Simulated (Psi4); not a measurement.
# MP2/def2-TZVPPD run of BH3 (borane)

What is the energy change on altering one bond length of BH3 (borane) at MP2/def2-TZVPPD? 

The calculation is run with Psi4 1.11.

### Step 1. Starting point

BH3: 4 atoms, total charge 0, spin state singlet. SMILES: `B`. The shape is that of a PBE0-D4/def2-TZVP optimisation.

Bond lengths: B1–H2 1.193 Å, B1–H3 1.193 Å, B1–H4 1.193 Å. Angles: H2–B1–H3 120.0°, H2–B1–H4 120.0°, H3–B1–H4 120.0°.

### Step 2. A single-point energy at MP2/def2-TZVPPD

File input.json:

```json
{
 "schema_name": "qcschema_input",
 "schema_version": 1,
 "molecule": {
  "schema_name": "qcschema_molecule",
  "schema_version": 2,
  "symbols": ["B", "H", "H", "H"],
  "geometry": [0.02626719, -0.02853486, -0.0096376, 1.856089, 0.72130846, 1.07487622, -0.52194236, -2.21438107, 0.08125822, -1.25553404, 1.40765699, -1.18466931],
  "molecular_charge": 0,
  "molecular_multiplicity": 1,
  "fix_symmetry": "c1",
  "fix_com": true,
  "fix_orientation": true
 },
 "driver": "energy",
 "model": {
  "method": "mp2",
  "basis": "def2-TZVPPD"
 },
 "keywords": {
  "reference": "rhf",
  "puream": true,
  "e_convergence": 1e-09,
  "d_convergence": 1e-08,
  "scf_type": "pk",
  "num_frozen_docc": 1,
  "mp2_type": "conv"
 }
}
```

Run with:

```sh
psi4 --qcschema input.json -n 1 --memory 1600MB
```

stdout:

```text
[...]
  Running in c1 symmetry.
[...]
  Nuclear repulsion =    7.418838237178044
[...]
  Multiplicity = 1
[...]
  Nalpha       = 4
  Nbeta        = 4
[...]
    Number of basis functions: 88
[...]
   @RHF iter   1:   -26.39317382183114   -7.29914e-01   9.96394e-04 ADIIS/DIIS
[...]
   @RHF iter   7:   -26.40065588377685   -4.02878e-11   5.91575e-09 DIIS
[...]
    Orbital Energies [Eh]
    ---------------------
    Doubly Occupied:
       1A     -7.612650     2A     -0.703485     3A     -0.497814
       4A     -0.497803
[...]
  @RHF Final Energy:   -26.40065588377685
   => Energetics <=
    Nuclear Repulsion Energy =              7.4188382371780444
    One-Electron Energy =                 -49.0154849215470207
    Two-Electron Energy =                  15.1959908005921260
    Total Energy =                        -26.4006558837768495
[...]
 Multipole Moments:
 ------------------------------------------------------------------------------------
     Multipole            Electronic (a.u.)      Nuclear  (a.u.)        Total (a.u.)
 ------------------------------------------------------------------------------------
 L = 1.  Multiply by 2.5417464519 to convert [e a0] to [Debye]
 Dipole X            :         -0.2099226            0.2099486            0.0000260
 Dipole Y            :          0.2280759           -0.2280899           -0.0000140
 Dipole Z            :          0.0766543           -0.0767229           -0.0000686
 Magnitude           :                                                    0.0000746
[...]
	SCS-MP2 Total Energy (a.u.)        :   -26.52708878472552
	SOS-MP2 Total Energy (a.u.)        :   -26.53353953834845
	SCSN-MP2 Total Energy (a.u.)       :   -26.42056711204300
[...]
	SOS-PI-MP2 Total Energy (a.u.)     :   -26.54376135793088
[...]
	MP2 Total Energy (a.u.)            :   -26.51418727747965
[...]
```

The result, in JSON:

```text
{
 "driver": "energy",
 "model": {
  "method": "mp2",
  "basis": "def2-TZVPPD"
 },
 "success": true,
 "return_result": -26.51418727747965,
 "properties": {
  "calcinfo_nbasis": 88,
  "calcinfo_nmo": 88,
  "calcinfo_nalpha": 4,
  "calcinfo_nbeta": 4,
  "calcinfo_natom": 4,
  "nuclear_repulsion_energy": 7.418838237178044,
  "return_energy": -26.51418727747965,
  "scf_one_electron_energy": -49.01548492154702,
  "scf_two_electron_energy": 15.195990800592126,
  "scf_dipole_moment": [2.5971728623452872e-05, -1.4010171815376227e-05, -6.856506217710334e-05],
  "scf_total_energy": -26.40065588377685,
  "scf_iterations": 7,
  "mp2_same_spin_correlation_energy": -0.011313197878492456,
  "mp2_opposite_spin_correlation_energy": -0.10221819582430784,
  "mp2_singles_energy": 0.0,
  "mp2_doubles_energy": -0.1135313937028003,
  "mp2_correlation_energy": -0.11353139370280019,
  "mp2_total_energy": -26.51418727747965
 }
}
```

Wall time 2.8 s (1 thread of Intel Xeon 6975P-C (Granite Rapids), shared host); peak memory 0.43 GiB.

### Step 3. The distorted shape at the same level

File bh3.xyz:

```xyz
4
BH3
B      0.158940     0.563211    -0.029148
H      1.127240     0.960011     0.544752
H     -0.276200    -1.171800     0.043000
H     -0.519360     1.323211    -0.650948
```

File bh3.py:

```python
import psi4

psi4.set_memory(1600000000)
psi4.set_num_threads(1)
psi4.set_output_file('bh3.out', False)

with open('bh3.xyz') as f:
    atoms = ''.join(f.readlines()[2:])
m = psi4.geometry('0 1\n' + atoms + 'symmetry c1')

options = {'basis': 'def2-TZVPPD', 'reference': 'rhf', 'puream': True, 'e_convergence': 1e-09, 'd_convergence': 1e-08, 'scf_type': 'pk', 'num_frozen_docc': 1, 'mp2_type': 'conv'}
psi4.set_options(options)

e_tot = psi4.energy('mp2', molecule=m)
print('E =', round(e_tot, 9))
for k, v in sorted(psi4.core.scalar_variables().items()):
    print(f'{k:45s} {v:18.10f}')
```

Run with:

```sh
python bh3.py
```

bh3.out:

```text
[...]
  Running in c1 symmetry.
[...]
  Nuclear repulsion =    6.574802654376959
[...]
  Multiplicity = 1
[...]
  Nalpha       = 4
  Nbeta        = 4
[...]
    Number of basis functions: 88
[...]
   @RHF iter   1:   -26.31843306288819   -7.87931e-01   9.15978e-04 ADIIS/DIIS
[...]
   @RHF iter   8:   -26.32672591227603   -2.16538e-11   4.74506e-09 DIIS
[...]
    Orbital Energies [Eh]
    ---------------------
    Doubly Occupied:
       1A     -7.679218     2A     -0.696944     3A     -0.523274
       4A     -0.407198
[...]
  @RHF Final Energy:   -26.32672591227603
   => Energetics <=
    Nuclear Repulsion Energy =              6.5748026543769589
    One-Electron Energy =                 -47.1897878868231118
    Two-Electron Energy =                  14.2882593201701198
    Total Energy =                        -26.3267259122760322
[...]
 Multipole Moments:
 ------------------------------------------------------------------------------------
     Multipole            Electronic (a.u.)      Nuclear  (a.u.)        Total (a.u.)
 ------------------------------------------------------------------------------------
 L = 1.  Multiply by 2.5417464519 to convert [e a0] to [Debye]
 Dipole X            :          0.2303826           -0.1166889            0.1136937
 Dipole Y            :          0.9181330           -0.4648672            0.4532658
 Dipole Z            :         -0.0383888            0.0194948           -0.0188940
 Magnitude           :                                                    0.4676891
[...]
	SCS-MP2 Total Energy (a.u.)        :   -26.45587562631797
	SOS-MP2 Total Energy (a.u.)        :   -26.45231377830406
	SCSN-MP2 Total Energy (a.u.)       :   -26.34553246978948
[...]
	SOS-PI-MP2 Total Energy (a.u.)     :   -26.47324508930873
[...]
	MP2 Total Energy (a.u.)            :   -26.44206801134112
[...]
```

On the terminal:

```text
E = -26.442068011
CURRENT CORRELATION ENERGY                         -0.1153420991
CURRENT ENERGY                                    -26.4420680113
CURRENT REFERENCE ENERGY                          -26.3267259123
DD SOLVATION ENERGY                                 0.0000000000
HF KINETIC ENERGY                                  26.0045450785
HF POTENTIAL ENERGY                               -52.3312709908
HF TOTAL ENERGY                                   -26.3267259123
HF VIRIAL RATIO                                     2.0123894047
MP2 CORRELATION ENERGY                             -0.1153420991
MP2 DOUBLES ENERGY                                 -0.1153420991
MP2 OPPOSITE-SPIN CORRELATION ENERGY               -0.1046565550
MP2 SAME-SPIN CORRELATION ENERGY                   -0.0106855440
MP2 SINGLES ENERGY                                  0.0000000000
MP2 TOTAL ENERGY                                  -26.4420680113
NUCLEAR REPULSION ENERGY                            6.5748026544
ONE-ELECTRON ENERGY                               -47.1897878868
PCM POLARIZATION ENERGY                             0.0000000000
PE ENERGY                                           0.0000000000
SCF ITERATION ENERGY                              -26.3267259123
SCF ITERATIONS                                      8.0000000000
SCF TOTAL ENERGY                                  -26.3267259123
SCS(N)-MP2 CORRELATION ENERGY                      -0.0188065575
SCS(N)-MP2 TOTAL ENERGY                           -26.3455324698
SCS-MP2 CORRELATION ENERGY                         -0.1291497140
SCS-MP2 TOTAL ENERGY                              -26.4558756263
SCS-MP2-VDW CORRELATION ENERGY                     -0.1393031625
SCS-MP2-VDW TOTAL ENERGY                          -26.4660290747
SOS-MP2 CORRELATION ENERGY                         -0.1255878660
SOS-MP2 TOTAL ENERGY                              -26.4523137783
SOS-PI-MP2 CORRELATION ENERGY                      -0.1465191770
SOS-PI-MP2 TOTAL ENERGY                           -26.4732450893
TWO-ELECTRON ENERGY                                14.2882593202
```

It took 2.8 s on 1 thread of Intel Xeon 6975P-C (Granite Rapids), shared host; peak memory 0.43 GiB.

### Step 4. Results

At MP2/def2-TZVPPD, 1 core orbital frozen:

| quantity | value |
| --- | --- |
| first shape: total energy | -26.51419 Eh |
| first shape: HOMO energy (Hartree–Fock orbitals) | -13.55 eV |
| first shape: LUMO energy (Hartree–Fock orbitals) | 1.31 eV |
| first shape: HOMO–LUMO gap (Hartree–Fock orbitals) | 14.85 eV |
| first shape: correlation energy (1 core orbital frozen) | -113.5 mEh |
| distorted shape: total energy | -26.44207 Eh |
| distorted shape: HOMO energy (Hartree–Fock orbitals) | -11.08 eV |
| distorted shape: LUMO energy (Hartree–Fock orbitals) | 1.15 eV |
| distorted shape: HOMO–LUMO gap (Hartree–Fock orbitals) | 12.23 eV |
| distorted shape: correlation energy (1 core orbital frozen) | -115.3 mEh |
| energy change with the B1–H3 bond stretched from 1.193 to 1.790 Å | 1.962 eV |

What this shows: With the B1–H3 bond stretched from 1.193 to 1.790 Å the energy rises by 1.96 eV (189 kJ/mol). The first shape isn't relaxed at this level, so the change isn't measured from a minimum.
